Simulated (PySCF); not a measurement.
C4H5N.
Atom-mapped SMILES: `[N:1]#[C:2][CH:3]1[CH2:4][CH2:5]1`

Cartesian coordinates in Å at the PBE0-D3(BJ)/def2-TZVP level; atoms count from 1:
```xyz
10
C4H5N angstrom
N      2.7175   -0.5896   -0.3350
C      1.6530   -0.4069    0.0628
C      0.3259   -0.1792    0.5469
C     -0.5042    0.9112   -0.0838
C     -0.8439   -0.5130   -0.3452
H      0.2076   -0.3456    1.6106
H     -0.0421    1.4801   -0.8793
H     -1.1364    1.4825    0.5828
H     -0.6148   -0.9219   -1.3201
H     -1.7130   -0.9377    0.1393
```

Probes without a nucleus sit at each ring's centroid and 1 Å off its mean plane on both sides; NICS is minus the shielding there, NICSzz its component along the normal. Level: GIAO B97-2/pcSseg-2 (PySCF, non-relativistic, gas phase) on the PBE0-D3(BJ)/def2-TZVP geometry, one conformer.

Ring bond lengths (Å): C3–C4 1.509, C4–C5 1.487, C5–C3 1.509.

Q: What do the NICS probes read (ppm)?

A: 
```csv
ring,type,NICS(0),"NICS(1), two faces","NICS(1)zz, two faces",rms pucker (Å),"centre to ring atoms, mean (Å)"
C3–C4–C5,3-membered carbocycle; formal bonds all single,-45.0,-9.3 / -8.7,-25.2 / -22.9,0.00,0.87
```

Q: What can be read from them?

A: 
- C3–C4–C5: mean NICS(1)zz -24.1 ppm, shielded. C3, C4, C5 have four or more neighbours; no verdict on aromaticity is drawn. NICS(0) lies 36 ppm below the mean NICS(1).

Q: What field does 1 T along the ring normal induce along that normal at the first NICS(1) probe listed for ring C3–C4–C5, 1 Å off the ring?

A: NICSzz × B0 = -25.2 ppm × 1 T = -25 μT, against the applied field.

Q: List the ring angles.

A: 
- C3–C4–C5: C3 59.1°, C4 60.5°, C5 60.5°; sum 180.0° against 180° for a flat convex ring.

Q: How do the values depend on the level or the medium?

A: 
| level | NICS(0), C3–C4–C5 | mean NICS(1)zz, C3–C4–C5 |
| --- | --- | --- |
| B97-2/pcSseg-2, gas | -45.0 | -24.1 |
| KT3/pcSseg-2, gas | -43.5 | -23.4 |
| PBE0/pcSseg-2, gas | -45.3 | -24.3 |
| wB97X-D/pcSseg-2, gas | -45.2 | -24.3 |
| WP04/pcSseg-2, IEF-PCM chloroform | -43.4 | -23.0 |
| wB97X-D/pcSseg-2, IEF-PCM chloroform | -45.5 | -24.4 |

The geometry is the same throughout; the continuum's cavity takes Bondi-type radii × 1.2.

Wall-clock times with 10 atoms in the input: B97-2/pcSseg-2 NMR shielding, 14 s; WP04/pcSseg-2 NMR shielding, 16 s; wB97X-D/pcSseg-2 NMR shielding (2 runs), 19 to 20 s each; PBE0/pcSseg-2 NMR shielding, 20 s; KT3/pcSseg-2 NMR shielding, 21 s. They ran on one thread of Intel Xeon 6975P-C. The times give a sense of scale, and aren't a controlled comparison. The hosts were shared, so the times are rough.
